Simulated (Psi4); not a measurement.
# CH4O2 (methanediol) at r2SCAN/aug-cc-pVDZ, part 2 of 2

Psi4 1.11. Earlier steps stand in the parts before.

### 3 The doublet anion: a single-point energy at U-r2SCAN/aug-cc-pVDZ

Contents of input.json:

```json
{
 "schema_name": "qcschema_input",
 "schema_version": 1,
 "molecule": {
  "schema_name": "qcschema_molecule",
  "schema_version": 2,
  "symbols": ["O", "C", "O", "H", "H", "H", "H"],
  "geometry": [-1.95938143, 1.05202943, 0.59830619, -0.16497309, -0.75044804, -0.10510657, 2.24968116, 0.2684167, -0.41337759, -2.0630896, 2.28694656, -0.73217439, -0.62062385, -1.62960532, -1.92192706, -0.21726181, -2.18185889, 1.38809832, 2.77568642, 0.95453846, 1.18616219],
  "molecular_charge": -1,
  "molecular_multiplicity": 2,
  "fix_symmetry": "c1",
  "fix_com": true,
  "fix_orientation": true
 },
 "driver": "energy",
 "model": {
  "method": "r2scan",
  "basis": "aug-cc-pVDZ"
 },
 "keywords": {
  "reference": "uks",
  "puream": true,
  "e_convergence": 1e-09,
  "d_convergence": 1e-08,
  "scf_type": "pk",
  "dft_radial_points": 99,
  "dft_spherical_points": 590,
  "maxiter": 100,
  "scf_properties": ["WIBERG_LOWDIN_INDICES", "DIPOLE", "LOWDIN_CHARGES"]
 }
}
```

Command:

```console
$ psi4 --qcschema input.json -n 1 --memory 2200MB
```

stdout:

```text
Psi4 1.11 release

   => Loading Basis Set <=

    Name: AUG-CC-PVDZ
    Role: ORBITAL
    Keyword: BASIS

         ---------------------------------------------------------
                                   SCF
                              UKS Reference
                        1 Threads,   2098 MiB Core
         ---------------------------------------------------------

  ==> Geometry <==

    Molecular point group: c1
    Full point group: C1

    Geometry (in Bohr), charge = -1, multiplicity = 2:

       Center              X                  Y                   Z               Mass
    ------------   -----------------  -----------------  -----------------  -----------------
         O           -1.959381430000     1.052029430000     0.598306190000    15.994914619570
         C           -0.164973090000    -0.750448040000    -0.105106570000    12.000000000000
         O            2.249681160000     0.268416700000    -0.413377590000    15.994914619570
         H           -2.063089600000     2.286946560000    -0.732174390000     1.007825032230
         H           -0.620623850000    -1.629605320000    -1.921927060000     1.007825032230
         H           -0.217261810000    -2.181858890000     1.388098320000     1.007825032230
         H            2.775686420000     0.954538460000     1.186162190000     1.007825032230

  Running in c1 symmetry.

  Rotational constants: A =      1.31677  B =      0.34383  C =      0.30020 [cm^-1]
  Rotational constants: A =  39475.70737  B =  10307.79788  C =   8999.87056 [MHz]
  Nuclear repulsion =   81.844903153130929

  Charge       = -1
  Multiplicity = 2
  Electrons    = 27
  Nalpha       = 14
  Nbeta        = 13

  ==> Algorithm <==

  SCF Algorithm Type is PK.
  DIIS enabled.
  MOM disabled.
  Fractional occupation disabled.
  Guess Type is SAD.
  Energy threshold   = 1.00e-09
  Density threshold  = 1.00e-08
  Integral threshold = 1.00e-12

  ==> Primary Basis <==

  Basis Set: AUG-CC-PVDZ
    Blend: AUG-CC-PVDZ
    Number of shells: 47
    Number of basis functions: 105
    Number of Cartesian functions: 111
    Spherical Harmonics?: true
    Max angular momentum: 2

  ==> DFT Potential <==

   => LibXC <=

    Version 7.1.2

   => Composite Functional: R2SCAN <=

    r2SCAN Meta-GGA XC Functional  (0.1021/acs.jpclett.0c02405)

    Deriv               =              1
    GGA                 =           TRUE
    Meta                =           TRUE

    Exchange Hybrid     =          FALSE
    MP2 Hybrid          =          FALSE

   => Exchange Functionals <=

    1.0000   XC_MGGA_X_R2SCAN

   => Correlation Functionals <=

    1.0000   XC_MGGA_C_R2SCAN

   => LibXC Density Thresholds  <==

    XC_MGGA_C_R2SCAN:  1.00E-15
    XC_MGGA_X_R2SCAN:  1.00E-11

   => Molecular Quadrature <=

    Radial Scheme          =       TREUTLER
    Pruning Scheme         =           NONE
    Nuclear Scheme         =       TREUTLER

    Blocking Scheme        =         OCTREE
    BS radius alpha        =              1
    Pruning alpha          =              1
    Radial Points          =             99
    Spherical Points       =            590
    Total Points           =         393247
    Total Blocks           =           2805
    Max Points             =            256
    Max Functions          =            105
    Weights Tolerance      =       1.00E-15

  ==> Integral Setup <==

  Using in-core PK algorithm.
   Calculation information:
      Number of atoms:                   7
      Number of AO shells:              47
      Number of primitives:            103
      Number of atomic orbitals:       111
      Number of basis functions:       105

      Integral cutoff                 1.00e-12
      Number of threads:                 1

  Performing in-core PK
  Using 30974790 doubles for integral storage.
  We computed 636740 shell quartets total.
  Whereas there are 636756 unique shell quartets.

  ==> DiskJK: Disk-Based J/K Matrices <==

    J tasked:                  Yes
    K tasked:                   No
    wK tasked:                  No
    Memory [MiB]:              927
    Schwarz Cutoff:          1E-12

  Cached 20.0% of DFT collocation blocks in 0.578 [GiB].

  Minimum eigenvalue in the overlap matrix is 5.2346487558E-04.
  Reciprocal condition number of the overlap matrix is 5.1942198433E-05.
    Using symmetric orthogonalization.

  ==> Pre-Iterations <==

  SCF Guess: Superposition of Atomic Densities via on-the-fly atomic UHF (no occupation information).

   -------------------------
    Irrep   Nso     Nmo
   -------------------------
     A        105     105
   -------------------------
    Total     105     105
   -------------------------

  ==> Iterations <==

                        Total Energy        Delta E     RMS |[F,P]|

   @UKS iter SAD:  -190.39184152690308   -1.90392e+02   0.00000e+00
   @UKS iter   1:  -190.30198717417130    8.98544e-02   9.56144e-03 DIIS/ADIIS
   @UKS iter   2:  -183.27923626691251    7.02275e+00   2.76365e-02 DIIS/ADIIS
   @UKS iter   3:  -190.81444597176682   -7.53521e+00   2.42656e-03 DIIS/ADIIS
   @UKS iter   4:  -190.83363375936963   -1.91878e-02   2.35334e-03 DIIS/ADIIS
   @UKS iter   5:  -190.85946077415082   -2.58270e-02   3.64914e-04 DIIS/ADIIS
   @UKS iter   6:  -190.86056770452518   -1.10693e-03   1.20220e-04 DIIS/ADIIS
   @UKS iter   7:  -190.86073710232338   -1.69398e-04   6.14651e-05 DIIS
   @UKS iter   8:  -190.86077340864398   -3.63063e-05   6.68612e-06 DIIS
   @UKS iter   9:  -190.86077453464733   -1.12600e-06   5.64245e-06 DIIS
   @UKS iter  10:  -190.86077471414981   -1.79502e-07   3.64138e-06 DIIS
   @UKS iter  11:  -190.86077480170059   -8.75508e-08   5.63854e-07 DIIS
   @UKS iter  12:  -190.86077480577302   -4.07243e-09   8.82674e-08 DIIS
   @UKS iter  13:  -190.86077480591959   -1.46571e-10   2.48017e-08 DIIS
   @UKS iter  14:  -190.86077480592553   -5.94014e-12   8.44997e-09 DIIS
  Energy and wave function converged.

  ==> Post-Iterations <==

   Electrons on quadrature grid:
      Nalpha   =   14.0000834733 ; deviation = 8.347e-05
      Nbeta    =   12.9999997866 ; deviation = -2.134e-07
      Ntotal   =   27.0000832598 ; deviation = 8.326e-05

   @Spin Contamination Metric:   1.848421381E-04
   @S^2 Expected:                7.500000000E-01
   @S^2 Observed:                7.501848421E-01
   @S   Expected:                5.000000000E-01
   @S   Observed:                5.000000000E-01

    Orbital Energies [Eh]
    ---------------------

    Alpha Occupied:

       1A    -18.844728     2A    -18.844723     3A    -10.003230
       4A     -0.898732     5A     -0.832613     6A     -0.508264
       7A     -0.392879     8A     -0.309121     9A     -0.292422
      10A     -0.247833    11A     -0.160633    12A     -0.145618
      13A     -0.116615    14A      0.064368

    Alpha Virtual:

      15A      0.077848    16A      0.084158    17A      0.102388
      18A      0.147082    19A      0.156605    20A      0.184480
      21A      0.206771    22A      0.233418    23A      0.236557
      24A      0.252223    25A      0.263085    26A      0.275223
      27A      0.316356    28A      0.320538    29A      0.323615
      30A      0.339587    31A      0.350883    32A      0.368437
      33A      0.386047    34A      0.425748    35A      0.426674
      36A      0.445339    37A      0.472771    38A      0.487536
      39A      0.511683    40A      0.539102    41A      0.586320
      42A      0.591982    43A      0.610374    44A      0.638876
      45A      0.642837    46A      0.661466    47A      0.664738
      48A      0.705820    49A      0.738844    50A      0.747269
      51A      0.753081    52A      0.764855    53A      0.844130
      54A      0.910266    55A      0.941085    56A      0.956625
      57A      1.000200    58A      1.031225    59A      1.118678
      60A      1.128253    61A      1.160335    62A      1.191547
      63A      1.236168    64A      1.237724    65A      1.333309
      66A      1.440987    67A      1.468750    68A      1.523493
      69A      1.545257    70A      1.606155    71A      1.629624
      72A      1.652214    73A      1.693503    74A      1.698979
      75A      1.819121    76A      1.836623    77A      1.937927
      78A      1.999525    79A      2.049369    80A      2.073630
      81A      2.074468    82A      2.161186    83A      2.182445
      84A      2.250202    85A      2.338081    86A      2.400146
      87A      2.492821    88A      2.504659    89A      2.626897
      90A      2.719513    91A      2.762725    92A      2.839456
      93A      2.862123    94A      3.021395    95A      3.072981
      96A      3.516090    97A      3.527849    98A      3.553458
      99A      3.558479   100A      3.581689   101A      3.601906
     102A      3.678964   103A      3.731322   104A      4.074053
     105A      4.084372

    Beta Occupied:

       1A    -18.844253     2A    -18.844247     3A    -10.002817
       4A     -0.897958     5A     -0.831681     6A     -0.506497
       7A     -0.391750     8A     -0.307518     9A     -0.291661
      10A     -0.247021    11A     -0.160069    12A     -0.144888
      13A     -0.116009

    Beta Virtual:

      14A      0.078331    15A      0.085633    16A      0.090642
      17A      0.103996    18A      0.143048    19A      0.148396
      20A      0.172940    21A      0.180839    22A      0.224437
      23A      0.224781    24A      0.248725    25A      0.259347
      26A      0.270998    27A      0.309468    28A      0.310849
      29A      0.319029    30A      0.334281    31A      0.338384
      32A      0.361167    33A      0.379737    34A      0.421281
      35A      0.426010    36A      0.446458    37A      0.470291
      38A      0.489647    39A      0.509768    40A      0.539891
      41A      0.582727    42A      0.597796    43A      0.618942
      44A      0.642333    45A      0.651503    46A      0.673190
      47A      0.675380    48A      0.715462    49A      0.747309
      50A      0.755572    51A      0.763742    52A      0.775098
      53A      0.846996    54A      0.913565    55A      0.943976
      56A      0.960810    57A      1.002990    58A      1.031791
      59A      1.121468    60A      1.132444    61A      1.163499
      62A      1.194271    63A      1.240446    64A      1.240760
      65A      1.338856    66A      1.442190    67A      1.467331
      68A      1.529257    69A      1.550969    70A      1.616930
      71A      1.635779    72A      1.659292    73A      1.699744
      74A      1.702672    75A      1.827354    76A      1.840292
      77A      1.944856    78A      2.007401    79A      2.054566
      80A      2.078949    81A      2.080133    82A      2.165943
      83A      2.191752    84A      2.257489    85A      2.347917
      86A      2.411963    87A      2.505817    88A      2.512703
      89A      2.631367    90A      2.727205    91A      2.768972
      92A      2.840602    93A      2.868587    94A      3.026008
      95A      3.074928    96A      3.518918    97A      3.530112
      98A      3.556021    99A      3.561508   100A      3.584830
     101A      3.605638   102A      3.682420   103A      3.734797
     104A      4.081501   105A      4.092450

    Final Occupation by Irrep:
              A
    DOCC [    13 ]
    SOCC [     1 ]
    NA   [    14 ]
    NB   [    13 ]

  @UKS Final Energy:  -190.86077480592553

   => Energetics <=

    Nuclear Repulsion Energy =             81.8449031531309288
    One-Electron Energy =                -426.6508824369355466
    Two-Electron Energy =                 178.0315952832623907
    DFT Exchange-Correlation Energy =     -24.0863908053833171
    Empirical Dispersion Energy =           0.0000000000000000
    VV10 Nonlocal Energy =                  0.0000000000000000
    Total Energy =                       -190.8607748059255300

  UHF NO Occupations:
  HONO-2 :   12  A 1.9999792
  HONO-1 :   13  A 1.9999569
  HONO-0 :   14  A 1.0000000
  LUNO+0 :   15  A 0.0000431
  LUNO+1 :   16  A 0.0000208
  LUNO+2 :   17  A 0.0000070
  LUNO+3 :   18  A 0.0000060

Computation Completed

Properties will be evaluated at   0.000000,   0.000000,   0.000000 [a0]

Properties computed using the SCF density matrix

 Multipole Moments:

 ------------------------------------------------------------------------------------
     Multipole            Electronic (a.u.)      Nuclear  (a.u.)        Total (a.u.)
 ------------------------------------------------------------------------------------

 L = 1.  Multiply by 2.5417464519 to convert [e a0] to [Debye]
 Dipole X            :         -1.3940138            1.2072705           -0.1867433
 Dipole Y            :         -6.3405706            5.4909016           -0.8496690
 Dipole Z            :         -0.8879085            0.7689484           -0.1189600
 Magnitude           :                                                    0.8780444

 ------------------------------------------------------------------------------------
  Lowdin Charges: (a.u.)
   Center  Symbol    Alpha    Beta     Spin     Total
       1     O     3.94006  3.92092  0.01914  0.13902
       2     C     3.09622  3.07876  0.01746 -0.17497
       3     O     3.94006  3.92092  0.01913  0.13902
       4     H     0.83755  0.53281  0.30474 -0.37037
       5     H     0.67428  0.50689  0.16740 -0.18117
       6     H     0.67428  0.50689  0.16739 -0.18117
       7     H     0.83755  0.53281  0.30473 -0.37036

  Total alpha = 14.00000, Total beta = 13.00000, Total charge = -1.00000

  Wiberg Bond Indices using Orthogonal Lowdin Orbitals:

  Total Bond Index:
  Irrep: 1 Size: 7 x 7

                 1                   2                   3                   4                   5

    1     0.00000000000000     1.72737294936198     0.22639983240116     1.32167209201709     0.16553323344439
    2     1.72737294936198     0.00000000000000     1.72736246478569     0.22534553156713     0.86398922802159
    3     0.22639983240116     1.72736246478569     0.00000000000000     0.04521281397669     0.18003358588309
    4     1.32167209201709     0.22534553156713     0.04521281397669     0.00000000000000     0.13466552692318
    5     0.16553323344439     0.86398922802159     0.18003358588309     0.13466552692318     0.00000000000000
    6     0.18003535540381     0.86399194414469     0.16553324445190     0.12893575332919     0.21795510367000
    7     0.04521335882978     0.22534442518244     1.32167125073226     0.19781874776832     0.12893368087711

                 6                   7

    1     0.18003535540381     0.04521335882978
    2     0.86399194414469     0.22534442518244
    3     0.16553324445190     1.32167125073226
    4     0.12893575332919     0.19781874776832
    5     0.21795510367000     0.12893368087711
    6     0.00000000000000     0.13466134033127
    7     0.13466134033127     0.00000000000000

  Alpha Contribution:
  Irrep: 1 Size: 7 x 7

                 1                   2                   3                   4                   5

    1     0.00000000000000     0.86658352099682     0.11449548673645     0.66463796116545     0.08354161401467
    2     0.86658352099682     0.00000000000000     0.86657825539897     0.11290895625682     0.43255081678837
    3     0.11449548673645     0.86657825539897     0.00000000000000     0.02502116636138     0.09078377878468
    4     0.66463796116545     0.11290895625682     0.02502116636138     0.00000000000000     0.12037227079056
    5     0.08354161401467     0.43255081678837     0.09078377878468     0.12037227079056     0.00000000000000
    6     0.09078472553564     0.43255219151739     0.08354151548129     0.11754591508812     0.13885462929991
    7     0.02502146633845     0.11290832514890     0.66463720887718     0.19392829563381     0.11754384895816

                 6                   7

    1     0.09078472553564     0.02502146633845
    2     0.43255219151739     0.11290832514890
    3     0.08354151548129     0.66463720887718
    4     0.11754591508812     0.19392829563381
    5     0.13885462929991     0.11754384895816
    6     0.00000000000000     0.12036798882665
    7     0.12036798882665     0.00000000000000

  Beta Contribution:
  Irrep: 1 Size: 7 x 7

                 1                   2                   3                   4                   5

    1     0.00000000000000     0.86078942836516     0.11190434566471     0.65703413085163     0.08199161942972
    2     0.86078942836516     0.00000000000000     0.86078420938672     0.11243657531031     0.43143841123323
    3     0.11190434566471     0.86078420938672     0.00000000000000     0.02019164761531     0.08924980709841
    4     0.65703413085163     0.11243657531031     0.02019164761531     0.00000000000000     0.01429325613262
    5     0.08199161942972     0.43143841123323     0.08924980709841     0.01429325613262     0.00000000000000
    6     0.08925062986816     0.43143975262730     0.08199172897061     0.01138983824107     0.07910047437010
    7     0.02019189249133     0.11243610003354     0.65703404185509     0.00389045213452     0.01138983191894

                 6                   7

    1     0.08925062986816     0.02019189249133
    2     0.43143975262730     0.11243610003354
    3     0.08199172897061     0.65703404185509
    4     0.01138983824107     0.00389045213452
    5     0.07910047437010     0.01138983191894
    6     0.00000000000000     0.01429335150463
    7     0.01429335150463     0.00000000000000

  Atomic Valences:

 #  #
 Irrep: 1
      1:    3.666226821458199
      2:    5.633406543063522
      3:    3.666213192230796
      4:    2.053650465581592
      5:    1.691110358819361
      6:    1.691112741330859
      7:    2.053642803721187

	total time  =         55 seconds =       0.92 minutes

    Psi4 run time: 0:00:55.76
```

The result, in JSON:

```text
{
 "driver": "energy",
 "model": {
  "method": "r2scan",
  "basis": "aug-cc-pVDZ"
 },
 "success": true,
 "return_result": -190.86077480592553,
 "properties": {
  "calcinfo_nbasis": 105,
  "calcinfo_nmo": 105,
  "calcinfo_nalpha": 14,
  "calcinfo_nbeta": 13,
  "calcinfo_natom": 7,
  "nuclear_repulsion_energy": 81.84490315313093,
  "return_energy": -190.86077480592553,
  "scf_one_electron_energy": -426.65088243693555,
  "scf_two_electron_energy": 178.0315952832624,
  "scf_xc_energy": -24.086390805383317,
  "scf_dipole_moment": [-0.1867433395542064, -0.8496689505496944, -0.11896002931685978],
  "scf_total_energy": -190.86077480592553,
  "scf_iterations": 14
 }
}
```

It took 57 s on 1 thread of Intel Xeon 6975P-C (Granite Rapids), shared host; peak memory 1.1 GiB.

### 4 Outcome

The summary covers parts 1 to 2.

Level: r2SCAN/aug-cc-pVDZ.

| quantity | value |
| --- | --- |
| singlet CH4O2: total energy | -190.88320 Eh |
| singlet CH4O2: dipole moment | 0.15 D |
| singlet CH4O2: HOMO energy | -7.00 eV |
| singlet CH4O2: LUMO energy | -0.04 eV |
| singlet CH4O2: HOMO–LUMO gap | 6.96 eV |
| singlet CH4O2: largest force on an atom | 0.558 eV/Å |
| doublet anion: total energy | -190.86077 Eh |
| doublet anion: HOMO energy (highest over α and β) | 1.75 eV |
| doublet anion: LUMO energy (lowest over α and β) | 2.12 eV |
| doublet anion: ⟨S²⟩ | 0.750 |
| vertical electron affinity (to the doublet anion) | -0.610 eV |

What this shows: The anion lies 0.61 eV (14.1 kcal/mol) above the neutral: the electron isn't bound at this level, and such a value depends on the basis. The largest force (singlet CH4O2) is 0.56 eV/Å: the shape isn't a stationary point for this species at this level. The HOMO (doublet anion) lies at positive energy, 1.75 eV, as semi-local functionals often give for anions; only total energies tell whether the electron is bound.
